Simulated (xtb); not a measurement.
xtb input (GFN1-xTB):

```bash
xtb mol.xyz --gfn 1 --opt tight --chrg 0 --uhf 0
```
mol.xyz:
```
6

C      0.00319266     0.00643257     0.66040383
C     -0.00319266    -0.00643257    -0.66040383
F      0.02490825     1.11427502     1.37583632
F     -0.01150102    -1.08726216     1.39745609
F      0.01150102     1.08726216    -1.39745609
F     -0.02490825    -1.11427502    -1.37583632
```

End of the output:

```
   6 C    6 C           1     1.3221443     1.3221443     1.3221443
   6 C    9 F           4     1.3170892     1.3170892     1.3170892

optimized geometry written to: xtbopt.xyz

           -------------------------------------------------
          | TOTAL ENERGY              -24.743862854204 Eh   |
          | GRADIENT NORM               0.000048167233 Eh/α |
          | HOMO-LUMO GAP               5.243132496998 eV   |
           -------------------------------------------------

------------------------------------------------------------------------
------------------------------------------------------------------------
 total:
 SCF:
 ANC optimizer:
```
